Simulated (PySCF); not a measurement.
How strong are the bonds of n-butane?

System: n-butane, `CCCC` (C4H10). Atom numbers as in the mapped SMILES `[CH3:1][CH2:2][CH2:3][CH3:4]`.

Level of theory: PBE0-D3(BJ)/def2-TZVP single points in PySCF, grid level 2; every species was optimised with PBE0-D3(BJ)/def2-SVP. Thermal corrections: GFN2-xTB frequencies, unscaled, ideal gas at 298.15 K and 1 bar, quasi-RRHO entropy. These were taken at the GFN2-xTB minima.

| bond | r / Å | radicals | BDE(298 K) / kcal/mol | BDFE / kcal/mol | D₀ / kcal/mol | Dₑ / kcal/mol |
| --- | --- | --- | --- | --- | --- | --- |
| C2–C3 | 1.523 | `[CH2]C` + `[CH2]C` | 84.0 | 68.7 | 81.9 | 91.0 |
| C1–C2 | 1.520 | CH3• + `[CH2]CC` | 87.4 | 73.7 | 85.2 | 94.4 |
| C2–H | 1.105 | `C[CH]CC` + H• | 93.4 | 82.9 | 91.4 | 101.5 |
| C1–H | 1.102 | `[CH2]CCC` + H• | 96.9 | 87.3 | 95.1 | 105.1 |

Homolysis to relaxed radicals in the gas phase; the table need not hold every single bond outside rings.

Weakest of these: C2–C3 (84.0 kcal/mol); strongest: C1–H (96.9 kcal/mol).

Against the Active Thermochemical Tables (version 1.112): C2–C3 366 (computed 351, error -14) kJ/mol.

Run with `OMP_NUM_THREADS=1 python redox_run.py task.json out` on 1 thread of Arm Neoverse V1, a shared host. Structures, frequencies and single points: 100 s of wall time.

Differences come from unrounded values, so a last digit can differ from that of the printed terms.
